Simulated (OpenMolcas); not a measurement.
**H2O (SMILES O): a chain of runs**

Wanted: a series of 9 runs (HF/pcseg-0, CASSCF(8,6)/pcseg-0, CASPT2(8,6)/pcseg-0, CASPT2[IPEA 0](8,6)/pcseg-0, SC-NEVPT2(8,6)/pcseg-0, PC-NEVPT2(8,6)/pcseg-0, MC-PDFT[tPBE](8,6)/pcseg-0, MRCI(8,6)/pcseg-0, and more) of H2O. 

Program for the calculation: OpenMolcas 26.06.

## Step 1: The system as given

H2O has 3 atoms, charge 0, and is taken as a singlet. SMILES: `O`. The O1–H3 distance was set to 2.399 Å, away from the relaxed value. At this shape a bond of the SMILES string is far longer than usual.

Bond lengths: O1–H2 0.960 Å.

## Step 2: A single-point energy at HF/pcseg-0 (run 1)

Input file step1.input:

```
* H2O Hartree-Fock
>>> EXPORT MOLCAS_PRINT=2

&gateway
  baslib = $CurrDir
  coord
  3
  bohr
  O     -0.96574454     3.06778517    -0.16903600
  H      0.48783280     3.72578781     0.69249014
  H     -0.30953714    -1.41464898    -0.33013515
  basis = pcseg-0
  group = NoSym

&seward

&scf
  prorbitals = 1 1
```

The basis set pcseg-0 is read from a file made from the Basis Set Exchange's data (not shown).

Launch:

```
$ export MOLCAS_MEM=1860
$ pymolcas step1.input > step1.log
```

The log of the run, shortened:

```text
--- Start Module: gateway ---
[...]
--- Stop Module: gateway /rc=_RC_ALL_IS_WELL_ ---
--- Start Module: seward ---
[...]
      Basis functions           13
--- Stop Module: seward /rc=_RC_ALL_IS_WELL_ ---
--- Start Module: scf ---
[...]
       Convergence after  12 Iterations
[...]
::    Total SCF energy                                -75.5019035775
[...]
      Total spin, S                                     0.0000000000
[...]
      Total electronic charge=   10.000000
      Total            charge=   -0.000000
[...]
      Dipole Moment (debye):
      Origin of the operator (angstrom)=   -0.4486    1.5102   -0.0687
                   X=  1.8460E+00               Y= -4.1829E-01               Z=  9.4979E-01           Total=  2.1177E+00
      Quadrupole Moment (debye*angstrom):
[...]
--- Stop Module: scf /rc=_RC_ALL_IS_WELL_ ---
[...]
```

It took 1.6 s on 1 thread of Arm Neoverse V1, shared host; peak memory 0.37 GiB.

## Step 3: The energy at CASSCF(8,6)/pcseg-0 (run 2)

Input file step2.input:

```
>>> EXPORT MOLCAS_PRINT=2

&GATEWAY
  BasLib=$CurrDir
  Coord
  3
  bohr
  O     -0.96574454     3.06778517    -0.16903600
  H      0.48783280     3.72578781     0.69249014
  H     -0.30953714    -1.41464898    -0.33013515
  Basis=pcseg-0
  Group=NoSym

&SEWARD

&RASSCF
  FileOrb=$CurrDir/step1.ScfOrb
  Spin=1
  Nactel=8 0 0
  Inactive=1
  Ras2=6
  OrbListing=Nothing
```

The basis set pcseg-0 is read from a file made from the Basis Set Exchange's data (not shown).

Launch:

```
$ export MOLCAS_MEM=1860
$ pymolcas step2.input > step2.log
```

The log of the run, shortened:

```text
--- Start Module: gateway ---
[...]
--- Stop Module: gateway /rc=_RC_ALL_IS_WELL_ ---
--- Start Module: seward ---
[...]
      Basis functions           13
--- Stop Module: seward /rc=_RC_ALL_IS_WELL_ ---
--- Start Module: rasscf ---
[...]
      Number of active orbitals                  6
[...]
      Spin quantum number                      0.0
[...]
      Active orbitals                            6
[...]
      Number of CSFs                           105
[...]
      Number of root(s) required                 1
[...]
      Convergence after  9 iterations
[...]
      printout of CI-coefficients larger than  0.05 for root  1
      energy=     -75.688002
      conf/sym  111111     Coeff  Weight
             1  222200  -0.81209 0.65949
             3  222020   0.57219 0.32740
            52  202202   0.08400 0.00706
            54  202022  -0.06145 0.00378
      Natural orbitals and occupation numbers for root  1
      sym 1:   1.999078   1.976873   1.999592   1.335624   0.664672   0.024160
      ************************************************************************************************************************
      *                                                    Final results                                                     *
[...]
::    RASSCF root number  1 Total energy:    -75.68800156
[...]
      Total electronic charge=   10.000000
      Total            charge=   -0.000000
[...]
      Dipole Moment (debye):
      Origin of the operator (angstrom)=   -0.4486    1.5102   -0.0687
                   X=  1.5801E+00               Y=  6.4999E-01               Z=  9.2898E-01           Total=  1.9447E+00
      Quadrupole Moment (debye*angstrom):
[...]
--- Stop Module: rasscf /rc=_RC_ALL_IS_WELL_ ---
[...]
```

Wall time 1.7 s (1 thread of Arm Neoverse V1, shared host); peak memory 0.37 GiB.

Runs 3 to 7 aren't shown in full; the table further down has their settings and results.

## Step 4: A single-point energy at MRCI(8,6)/pcseg-0 (run 8)

Input file step8.inp:

```
* H2O MRCI
&gateway
baslib=$CurrDir
coord
3
bohr
O     -0.96574454     3.06778517    -0.16903600
H      0.48783280     3.72578781     0.69249014
H     -0.30953714    -1.41464898    -0.33013515
basis=pcseg-0
group=NoSym
&seward
&rasscf
fileorb=$CurrDir/step2.RasOrb
spin=1
nactel=8 0 0
inactive=1
ras2=6
orblisting=Nothing
&motra
lumorb
frozen=1
&guga
electrons=8
spin=1
inactive=0
active=6
ciall=1
&mrci
sdci
```

The basis set pcseg-0 is read from a file made from the Basis Set Exchange's data (not shown).

Launch:

```
$ export MOLCAS_MEM=1860
$ pymolcas step8.inp > step8.log
```

The log of the run, shortened:

```text
--- Start Module: gateway ---
[...]
--- Stop Module: gateway /rc=_RC_ALL_IS_WELL_ ---
[...]
      Basis functions           13
[...]
      Number of active orbitals                  6
[...]
      Spin quantum number                      0.0
[...]
      Active orbitals                            6
[...]
      Number of CSFs                           105
[...]
      Number of root(s) required                 1
[...]
      Convergence after  4 iterations
[...]
      printout of CI-coefficients larger than  0.05 for root  1
      energy=     -75.688002
      conf/sym  111111     Coeff  Weight
             1  222200  -0.81209 0.65949
             3  222020   0.57219 0.32740
            52  202202   0.08400 0.00706
            54  202022  -0.06145 0.00378
      Natural orbitals and occupation numbers for root  1
      sym 1:   1.999078   1.976874   1.999592   1.335625   0.664672   0.024160
      ************************************************************************************************************************
      *                                                    Final results                                                     *
[...]
::    RASSCF root number  1 Total energy:    -75.68800156
[...]
      Dipole Moment (debye):
      Origin of the operator (angstrom)=   -0.4486    1.5102   -0.0687
                   X=  1.5801E+00               Y=  6.5000E-01               Z=  9.2898E-01           Total=  1.9448E+00
      Quadrupole Moment (debye*angstrom):
[...]
      *** WARNING: Default frozen orbitals is overwritten by user input.
      *** Default values:   1
[...]
--- Start Module: guga ---
[...]
--- Stop Module: guga /rc=_RC_ALL_IS_WELL_ ---
--- Start Module: mrci ---
[...]
       (But an ACPF correction will be computed)
       USE THE DEFAULT ACPF G-VALUE GFAC=  0.25000000000000000
[...]
                      CI ENERGY:   -75.76147251
[...]
                ACPF CORRECTION:    -0.00103483
[...]
      Total electronic charge=   10.000000
      Total            charge=    0.000000
[...]
     ACPF CORRECTION:     -0.00103483
[...]
  CI State   1     Total energy:    -75.76147251     QDav:     -0.00138628     QACPF:     -0.00103483
[...]
--- Stop Module: mrci /rc=_RC_ALL_IS_WELL_ ---
[...]
```

It took 2 s on 1 thread of Arm Neoverse V1, shared host; peak memory 0.37 GiB.

## Step 5: A single-point energy at MRACPF(8,6)/pcseg-0 (run 9)

Input file step9.inp:

```
* H2O MR-ACPF

&GATEWAY
 BASLIB
 $CurrDir
 COORD
 3
 bohr
 O     -0.96574454     3.06778517    -0.16903600
 H      0.48783280     3.72578781     0.69249014
 H     -0.30953714    -1.41464898    -0.33013515
 BASIS
 pcseg-0
 GROUP
 NoSym

&SEWARD

&RASSCF
 FILEORB
 $CurrDir/step2.RasOrb
 SPIN
 1
 NACTEL
 8 0 0
 INACTIVE
 1
 RAS2
 6
 ORBLISTING
 Nothing

&MOTRA
 LUMORB
 FROZEN
 1

&GUGA
 ELECTRONS
 8
 SPIN
 1
 INACTIVE
 0
 ACTIVE
 6
 CIALL
 1

&MRCI
 ACPF
```

The basis set pcseg-0 is read from a file made from the Basis Set Exchange's data (not shown).

Launch:

```
$ export MOLCAS_MEM=1860
$ pymolcas step9.inp > step9.log
```

The log of the run, shortened:

```text
--- Start Module: gateway ---
[...]
--- Stop Module: gateway /rc=_RC_ALL_IS_WELL_ ---
[...]
      Basis functions           13
[...]
      Number of active orbitals                  6
[...]
      Spin quantum number                      0.0
[...]
      Active orbitals                            6
[...]
      Number of CSFs                           105
[...]
      Number of root(s) required                 1
[...]
      Convergence after  4 iterations
[...]
      printout of CI-coefficients larger than  0.05 for root  1
      energy=     -75.688002
      conf/sym  111111     Coeff  Weight
             1  222200  -0.81209 0.65949
             3  222020   0.57219 0.32740
            52  202202   0.08400 0.00706
            54  202022  -0.06145 0.00378
      Natural orbitals and occupation numbers for root  1
      sym 1:   1.999078   1.976874   1.999592   1.335625   0.664672   0.024160
      ************************************************************************************************************************
      *                                                    Final results                                                     *
[...]
::    RASSCF root number  1 Total energy:    -75.68800156
[...]
      Dipole Moment (debye):
      Origin of the operator (angstrom)=   -0.4486    1.5102   -0.0687
                   X=  1.5801E+00               Y=  6.5000E-01               Z=  9.2898E-01           Total=  1.9448E+00
      Quadrupole Moment (debye*angstrom):
[...]
      *** WARNING: Default frozen orbitals is overwritten by user input.
      *** Default values:   1
[...]
--- Start Module: guga ---
[...]
--- Stop Module: guga /rc=_RC_ALL_IS_WELL_ ---
--- Start Module: mrci ---
[...]
       USE THE DEFAULT ACPF G-VALUE GFAC=  0.25000000000000000
[...]
    MR ACPF CALCULATION.
[...]
            REFERENCE CI ENERGY:   -75.68800156
[...]
        ACPF CORRELATION ENERGY:    -0.07452233
                    ACPF ENERGY:   -75.76252389
[...]
      Total electronic charge=   10.000000
      Total            charge=    0.000000
[...]
  ACPF State   1     Total energy:    -75.76252389
[...]
--- Stop Module: mrci /rc=_RC_ALL_IS_WELL_ ---
[...]
```

Wall time 2 s (1 thread of Arm Neoverse V1, shared host); peak memory 0.37 GiB.

## Step 6: The series

```tsv
run	level	active rule	inactive	energy (Eh)	dipole moment (D) of the reference	wall time
1	HF/pcseg-0	–	–	-75.501904	2.12	1.6 s
2	CASSCF(8,6)/pcseg-0	full valence	1	-75.688002	1.94	1.7 s
3	CASPT2(8,6)/pcseg-0	full valence	1	-75.757278	1.94	1.7 s
4	CASPT2[IPEA 0](8,6)/pcseg-0	full valence	1	-75.758053	1.94	1.7 s
5	SC-NEVPT2(8,6)/pcseg-0	full valence	1	-75.751771	1.94	1.8 s
6	PC-NEVPT2(8,6)/pcseg-0	full valence	1	-75.752675	1.94	1.8 s
7	MC-PDFT[tPBE](8,6)/pcseg-0	full valence	1	-75.920372	1.94	1.9 s
8	MRCI(8,6)/pcseg-0	full valence	1	-75.761473	1.94	2 s
9	MRACPF(8,6)/pcseg-0	full valence	1	-75.762524	1.94	2 s
```

## Step 7: What came out

```
                                                  quantity         value
                  run 9, MRACPF(8,6)/pcseg-0: total energy  -75.76252 Eh
run 9, MRACPF(8,6)/pcseg-0: dipole moment (CASSCF density)        1.94 D
```

**Reading.** Below the HF energy at the same shape and in the same basis (pcseg-0): CASSCF(8,6) -186.1 mEh; CASPT2(8,6) -255.4 mEh; CASPT2[IPEA 0](8,6) -256.1 mEh; SC-NEVPT2(8,6) -249.9 mEh; PC-NEVPT2(8,6) -250.8 mEh; MRCI(8,6) -259.6 mEh. Active-space methods hold only the correlation inside their space unless a perturbation or CI step follows. In run 1 a closed-shell determinant meets a far-stretched bond, which it describes badly. All runs together took 16 s, the longest 2 s.
